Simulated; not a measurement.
# Nudged elastic band run: BFH₅Si

Input:

```yaml
crystal:
  periodic: [false, false, false]
  atoms:
    - { symbol: B, position_ang: [0.095489, 0.13015, -0.409394] }
    - { symbol: F, position_ang: [0.129362, 0.591072, 0.829379] }
    - { symbol: H, position_ang: [1.141453, -0.084541, -0.953252] }
    - { symbol: H, position_ang: [-0.978349, -0.043612, -0.911883] }
    - { symbol: Si, position_ang: [-0.234245, -0.366716, 4.060358] }
    - { symbol: H, position_ang: [-0.456308, -0.901774, 5.434439] }
    - { symbol: H, position_ang: [1.219744, -0.268597, 3.752519] }
    - { symbol: H, position_ang: [-0.917146, 0.944018, 3.880033] }
magnetization:
  spin_polarized: true
  initial_magnetization: 1
basis:
  gaussian: { orbitals: "6-31G*" }
hamiltonian:
  xc: pbe0
neb:
  order_check: false
  images: 7
  f_tol: 0.03
  max_iterations: 60
  final_atoms:
    - { symbol: B, position_ang: [-0.00170049, -0.07715188, 0.74145516] }
    - { symbol: F, position_ang: [0.56404941, -1.23478331, 0.33644666] }
    - { symbol: H, position_ang: [0.70615215, 0.91275497, 0.74672666] }
    - { symbol: H, position_ang: [-1.21110198, -0.00029657, 0.70345141] }
    - { symbol: Si, position_ang: [-0.00587163, 0.06294231, 2.96213988] }
    - { symbol: H, position_ang: [-0.81293832, -1.05550855, 3.51835303] }
    - { symbol: H, position_ang: [1.39633015, 0.01023196, 3.45167244] }
    - { symbol: H, position_ang: [-0.63491927, 1.38181106, 3.22195377] }
  initial_path:
    images:
      - { positions_ang: [[0.095489, 0.13015, -0.409394], [0.129362, 0.591072, 0.829379], [1.141453, -0.084541, -0.953252], [-0.978349, -0.043612, -0.911883], [-0.234245, -0.366716, 4.060358], [-0.456308, -0.901774, 5.434439], [1.219744, -0.268597, 3.752519], [-0.917146, 0.944018, 3.880033]] }
      - { positions_ang: [[0.07188949, 0.08890718, -0.30696813], [0.0970758, 0.44157084, 1.01454963], [1.11373054, -0.06152745, -0.8636799], [-0.99069149, -0.05728257, -0.83246962], [-0.17589241, -0.26837692, 3.91020925], [-0.51329922, -0.96614714, 5.06781143], [1.25858624, -0.19118067, 3.80132664], [-0.86139894, 1.01403673, 3.89141971]] }
      - { positions_ang: [[0.04828998, 0.04766437, -0.20454226], [0.0647896, 0.29206968, 1.19972026], [1.08600807, -0.03851389, -0.77410781], [-1.00303398, -0.07095313, -0.75305624], [-0.11753982, -0.17003785, 3.76006051], [-0.57029045, -1.03052028, 4.70118386], [1.29742849, -0.11376435, 3.85013427], [-0.80565188, 1.08405545, 3.90280641]] }
      - { positions_ang: [[0.02469046, 0.00642155, -0.10211639], [0.0325034, 0.14256852, 1.38489089], [1.05828561, -0.01550034, -0.68453571], [-1.01537647, -0.0846237, -0.67364287], [-0.05918723, -0.07169877, 3.60991176], [-0.62728167, -1.09489342, 4.33455629], [1.33627073, -0.03634802, 3.89894191], [-0.74990482, 1.15407418, 3.91419312]] }
      - { positions_ang: [[0.00109095, -0.03482127, 0.00030948], [0.0002172, -0.00693263, 1.57006151], [1.03056314, 0.00751321, -0.59496361], [-1.02771897, -0.09829426, -0.59422949], [-0.00083464, 0.02664031, 3.45976301], [-0.6842729, -1.15926656, 3.96792873], [1.37511297, 0.0410683, 3.94774955], [-0.69415776, 1.2240929, 3.92557982]] }
      - { positions_ang: [[0.00039309, -0.04540392, 0.1855959], [0.14117525, -0.3138953, 1.2616578], [0.94946039, 0.23382365, -0.25954104], [-1.07356472, -0.07379484, -0.26980926], [-0.00209389, 0.03571581, 3.33535723], [-0.71643925, -1.13332706, 3.8555348], [1.38041726, 0.03335922, 3.82373027], [-0.67934814, 1.26352244, 3.74967331]] }
      - { positions_ang: [[-0.00030477, -0.05598658, 0.37088232], [0.2821333, -0.62085797, 0.95325409], [0.86835765, 0.46013409, 0.07588152], [-1.11941047, -0.04929542, 0.05461096], [-0.00335314, 0.04479131, 3.21095144], [-0.74860561, -1.10738755, 3.74314088], [1.38572156, 0.02565013, 3.69971099], [-0.66453852, 1.30295198, 3.5737668]] }
      - { positions_ang: [[-0.00100263, -0.06656923, 0.55616874], [0.42309135, -0.92782064, 0.64485038], [0.7872549, 0.68644453, 0.41130409], [-1.16525623, -0.02479599, 0.37903118], [-0.00461238, 0.05386681, 3.08654566], [-0.78077197, -1.08144805, 3.63074695], [1.39102585, 0.01794105, 3.57569172], [-0.64972889, 1.34238152, 3.39786028]] }
      - { positions_ang: [[-0.00170049, -0.07715188, 0.74145516], [0.56404941, -1.23478331, 0.33644666], [0.70615215, 0.91275497, 0.74672666], [-1.21110198, -0.00029657, 0.70345141], [-0.00587163, 0.06294231, 2.96213988], [-0.81293832, -1.05550855, 3.51835303], [1.39633015, 0.01023196, 3.45167244], [-0.63491927, 1.38181106, 3.22195377]] }
```

Run as:

```bash
$ dft run input.yaml --threads 1 --pin off --max-ram 2048MiB --backend cpu --events-out ev --progress --plain --runs-dir out
```

Output, in part (warnings, iteration lines, the closing report on the highest movable image, with atoms numbered from 0):

```
NEB end point (image 0): max|allowed force component| = 1.649e-2 eV/Å (the criterion of neb.relax_end_points is 1.000e-2)
NEB end point (image 8): max|allowed force component| = 2.329e-2 eV/Å (the criterion of neb.relax_end_points is 1.000e-2)
NEB iter   1: max|band force component| = 8.145e1 eV/Å  barrier→ = 17.3478 eV  barrier← = 17.6399 eV  Δτ_max = 0.2000 Å  (333 SCF iters)
NEB iter   2: max|band force component| = 2.559e1 eV/Å  barrier→ = 5.1142 eV  barrier← = 5.4063 eV  Δτ_max = 0.1993 Å  (246 SCF iters)
NEB iter   3: max|band force component| = 1.606e1 eV/Å  barrier→ = 2.1762 eV  barrier← = 2.4682 eV  Δτ_max = 0.1983 Å  (239 SCF iters)
NEB iter   4: max|band force component| = 5.536e0 eV/Å  barrier→ = 1.6329 eV  barrier← = 1.9250 eV  Δτ_max = 0.2000 Å  (224 SCF iters)
NEB iter   5: max|band force component| = 2.887e0 eV/Å  barrier→ = 1.5534 eV  barrier← = 1.8454 eV  Δτ_max = 0.2000 Å  (203 SCF iters)
NEB iter   6: max|band force component| = 7.815e-1 eV/Å  barrier→ = 1.5331 eV  barrier← = 1.8252 eV  Δτ_max = 0.2000 Å  (199 SCF iters)
NEB iter   7: max|band force component| = 6.641e-1 eV/Å  barrier→ = 1.5466 eV  barrier← = 1.8386 eV  Δτ_max = 0.2000 Å  (193 SCF iters)
NEB iter   8: max|band force component| = 1.089e0 eV/Å  barrier→ = 1.5985 eV  barrier← = 1.8906 eV  Δτ_max = 0.1008 Å  (193 SCF iters)
NEB iter   9: max|band force component| = 1.649e0 eV/Å  barrier→ = 1.6268 eV  barrier← = 1.9189 eV  Δτ_max = 0.0499 Å  (189 SCF iters)
NEB iter  10: max|band force component| = 2.291e0 eV/Å  barrier→ = 1.6026 eV  barrier← = 1.8947 eV  Δτ_max = 0.0252 Å  (180 SCF iters)
NEB iter  11: max|band force component| = 2.990e0 eV/Å  barrier→ = 1.5040 eV  barrier← = 1.7961 eV  Δτ_max = 0.0250 Å  (181 SCF iters)
NEB iter  12: max|band force component| = 3.263e0 eV/Å  barrier→ = 1.4277 eV  barrier← = 1.7197 eV  Δτ_max = 0.0502 Å  (176 SCF iters)
NEB iter  13: max|band force component| = 3.376e0 eV/Å  barrier→ = 1.2181 eV  barrier← = 1.5101 eV  Δτ_max = 0.0999 Å  (184 SCF iters)
NEB iter  14: max|band force component| = 1.393e0 eV/Å  barrier→ = 0.8313 eV  barrier← = 1.1234 eV  Δτ_max = 0.0992 Å  (190 SCF iters)
NEB iter  15: max|band force component| = 2.178e0 eV/Å  barrier→ = 0.6258 eV  barrier← = 0.9178 eV  Δτ_max = 0.0499 Å  (184 SCF iters)
NEB iter  16: max|band force component| = 1.664e0 eV/Å  barrier→ = 0.5059 eV  barrier← = 0.7980 eV  Δτ_max = 0.1008 Å  (176 SCF iters)
NEB iter  17: max|band force component| = 8.920e-1 eV/Å  barrier→ = 0.3116 eV  barrier← = 0.6037 eV  Δτ_max = 0.1003 Å  (191 SCF iters)
NEB iter  18: max|band force component| = 5.499e-1 eV/Å  barrier→ = 0.2083 eV  barrier← = 0.5004 eV  Δτ_max = 0.1990 Å  (182 SCF iters)
NEB iter  19: max|band force component| = 7.203e-1 eV/Å  barrier→ = 0.0858 eV  barrier← = 0.3779 eV  Δτ_max = 0.1994 Å  (179 SCF iters)
NEB iter  20: max|band force component| = 6.415e-1 eV/Å  barrier→ = 0.0309 eV  barrier← = 0.3229 eV  Δτ_max = 0.1098 Å  (178 SCF iters)
NEB iter  21: max|band force component| = 8.136e0 eV/Å  barrier→ = 0.6403 eV  barrier← = 0.9324 eV  Δτ_max = 0.0547 Å  (176 SCF iters)
NEB iter  22: max|band force component| = 2.358e0 eV/Å  barrier→ = 0.1319 eV  barrier← = 0.4239 eV  Δτ_max = 0.1095 Å  (173 SCF iters)
NEB iter  23: max|band force component| = 5.534e-1 eV/Å  barrier→ = 0.0333 eV  barrier← = 0.3254 eV  Δτ_max = 0.1208 Å  (179 SCF iters)
NEB iter  24: max|band force component| = 1.241e0 eV/Å  barrier→ = 0.0612 eV  barrier← = 0.3533 eV  Δτ_max = 0.0602 Å  (176 SCF iters)
NEB iter  25: max|band force component| = 4.255e-1 eV/Å  barrier→ = 0.0231 eV  barrier← = 0.3151 eV  CI = image 2  Δτ_max = 0.1212 Å  (168 SCF iters)
NEB iter  26: max|band force component| = 4.898e-1 eV/Å  barrier→ = 0.0245 eV  barrier← = 0.3165 eV  CI = image 2  Δτ_max = 0.0603 Å  (178 SCF iters)
NEB iter  27: max|band force component| = 2.395e-1 eV/Å  barrier→ = 0.0252 eV  barrier← = 0.3172 eV  CI = image 2  Δτ_max = 0.0660 Å  (162 SCF iters)
NEB iter  28: max|band force component| = 1.895e-1 eV/Å  barrier→ = 0.0251 eV  barrier← = 0.3171 eV  CI = image 2  Δτ_max = 0.0817 Å  (162 SCF iters)
NEB iter  29: max|band force component| = 2.551e-1 eV/Å  barrier→ = 0.0249 eV  barrier← = 0.3170 eV  CI = image 2  Δτ_max = 0.0408 Å  (163 SCF iters)
NEB iter  30: max|band force component| = 1.552e-1 eV/Å  barrier→ = 0.0248 eV  barrier← = 0.3169 eV  CI = image 2  Δτ_max = 0.0409 Å  (172 SCF iters)
NEB iter  31: max|band force component| = 3.275e-1 eV/Å  barrier→ = 0.0252 eV  barrier← = 0.3172 eV  CI = image 2  Δτ_max = 0.0205 Å  (170 SCF iters)
NEB iter  32: max|band force component| = 2.022e-1 eV/Å  barrier→ = 0.0250 eV  barrier← = 0.3171 eV  CI = image 2  Δτ_max = 0.0204 Å  (166 SCF iters)
NEB iter  33: max|band force component| = 1.852e-1 eV/Å  barrier→ = 0.0246 eV  barrier← = 0.3166 eV  CI = image 2  Δτ_max = 0.0204 Å  (173 SCF iters)
NEB iter  34: max|band force component| = 1.836e-1 eV/Å  barrier→ = 0.0244 eV  barrier← = 0.3165 eV  CI = image 2  Δτ_max = 0.0410 Å  (168 SCF iters)
NEB iter  35: max|band force component| = 1.220e-1 eV/Å  barrier→ = 0.0243 eV  barrier← = 0.3164 eV  CI = image 2  Δτ_max = 0.0810 Å  (171 SCF iters)
NEB iter  36: max|band force component| = 3.669e-1 eV/Å  barrier→ = 0.0244 eV  barrier← = 0.3165 eV  CI = image 2  Δτ_max = 0.0410 Å  (171 SCF iters)
NEB iter  37: max|band force component| = 1.583e-1 eV/Å  barrier→ = 0.0251 eV  barrier← = 0.3172 eV  CI = image 2  Δτ_max = 0.0795 Å  (166 SCF iters)
NEB iter  38: max|band force component| = 1.754e0 eV/Å  barrier→ = 0.0896 eV  barrier← = 0.3816 eV  CI = image 4  Δτ_max = 0.0410 Å  (170 SCF iters)
NEB iter  39: max|band force component| = 1.145e0 eV/Å  barrier→ = 0.0401 eV  barrier← = 0.3321 eV  CI = image 4  Δτ_max = 0.0818 Å  (166 SCF iters)
NEB iter  40: max|band force component| = 6.386e-1 eV/Å  barrier→ = 0.0471 eV  barrier← = 0.3392 eV  CI = image 2  Δτ_max = 0.0817 Å  (177 SCF iters)
NEB iter  41: max|band force component| = 1.810e-1 eV/Å  barrier→ = 0.0312 eV  barrier← = 0.3232 eV  CI = image 2  Δτ_max = 0.0576 Å  (177 SCF iters)
NEB iter  42: max|band force component| = 2.302e-1 eV/Å  barrier→ = 0.0269 eV  barrier← = 0.3190 eV  CI = image 2  Δτ_max = 0.0287 Å  (169 SCF iters)
NEB iter  43: max|band force component| = 9.962e-2 eV/Å  barrier→ = 0.0258 eV  barrier← = 0.3178 eV  CI = image 2  Δτ_max = 0.0575 Å  (165 SCF iters)
NEB iter  44: max|band force component| = 6.480e-2 eV/Å  barrier→ = 0.0256 eV  barrier← = 0.3177 eV  CI = image 2  Δτ_max = 0.0295 Å  (164 SCF iters)
NEB iter  45: max|band force component| = 1.168e-1 eV/Å  barrier→ = 0.0256 eV  barrier← = 0.3176 eV  CI = image 2  Δτ_max = 0.0148 Å  (155 SCF iters)
NEB iter  46: max|band force component| = 1.505e-1 eV/Å  barrier→ = 0.0255 eV  barrier← = 0.3176 eV  CI = image 2  Δτ_max = 0.0074 Å  (163 SCF iters)
NEB iter  47: max|band force component| = 2.891e-2 eV/Å  barrier→ = 0.0255 eV  barrier← = 0.3176 eV  CI = image 2  Δτ_max = 0.0000 Å  (341 SCF iters)
Total energy: -11343.46529953 eV, -416.8646608809 hartree
Atom 0 at     0.139078    -0.043456    -0.637780 Å, force     0.008090    -0.003010     0.006857 eV/Å
Atom 1 at     0.324001     0.114600     0.660424 Å, force    -0.002904     0.000621    -0.001497 eV/Å
Atom 2 at     1.101575     0.020929    -1.349215 Å, force    -0.003385     0.001103    -0.004833 eV/Å
Atom 3 at    -0.977260    -0.242466    -1.025639 Å, force    -0.000499     0.001732    -0.000085 eV/Å
Atom 4 at    -0.335443     0.051142     4.216606 Å, force    -0.000791    -0.000321    -0.000187 eV/Å
Atom 5 at    -0.752594    -1.155415     4.986472 Å, force     0.000165    -0.000667     0.001448 eV/Å
Atom 6 at     1.100098    -0.036661     3.830803 Å, force    -0.000832    -0.000129    -0.001259 eV/Å
Atom 7 at    -0.599455     1.291327     5.000528 Å, force     0.000156     0.000670    -0.000444 eV/Å
Dipole moment:    -0.013401    -0.011684    -0.149152 e Å
```

The forces met the threshold. Beside the main top the profile has a ripple of under 15 meV (maxima at images 2, 5), which may be a very shallow well or noise. A vibrational analysis at the climbing image gives one clearly imaginary mode, 86i cm⁻¹, and a faint second one (18i cm⁻¹) that may be numerical noise or a soft torsion: probably a first-order saddle point.

Final band (atoms are numbered from 1 in the order of the input):

```tsv
image	path coordinate (Å)	energy (eV)	B1–Si5 (Å)
0	0.00	0.000	4.51
1	0.87	0.012	4.74
2	1.73	0.026	4.88
3	2.70	0.011	4.76
4	3.66	0.001	4.37
5	4.63	0.007	3.93
6	5.59	-0.010	3.38
7	6.56	-0.114	2.71
8	7.52	-0.292	2.23
```

Run time: 11 min on 1 thread of Arm Neoverse V2, with other jobs on the host, peak memory 0.14 GiB.
